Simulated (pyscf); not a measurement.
Structures and frequencies: ωB97X-D3(BJ)/def2-SVP in PySCF.

### Question
PBE/def2-TZVP puts the barrier of `[SiH2][O][SiH3]` [doublet] + `[OH2]` → `[OH][SiH2][O][SiH3]` + `[H]` [doublet] (substitution at O; doublet surface; H–O broken, O–Si formed) at 0.70 eV and the reaction energy at -0.34 eV, from the separated reactants. What do B3LYP-D3(BJ)/def2-TZVP, PBE0-D3(BJ)/def2-TZVP, ωB97M-D3(BJ)/def2-TZVP give on the same structures?

### Answer
B3LYP-D3(BJ): ΔE‡ = 0.83 eV, ΔE = -0.38 eV; PBE0-D3(BJ): ΔE‡ = 0.82 eV, ΔE = -0.43 eV; ωB97M-D3(BJ): ΔE‡ = 0.86 eV, ΔE = -0.55 eV. PBE's barrier lies under all of them, by 0.12 to 0.15 eV. Its reaction energy lies over all of them, by 0.05 to 0.21 eV. Low barriers are usual for a GGA, whose delocalisation error favours stretched bonds. On the reactant side the descent ends in a complex (not fully relaxed), 0.21 eV under the separated species and 1.02 eV under the saddle at ωB97X-D3(BJ)/def2-TZVP. At the saddle there is also a short H–Si contact that neither side keeps. One saddle was located; it need not be the lowest between these sides. The angle at the attacked O is 48° (front-side attack).
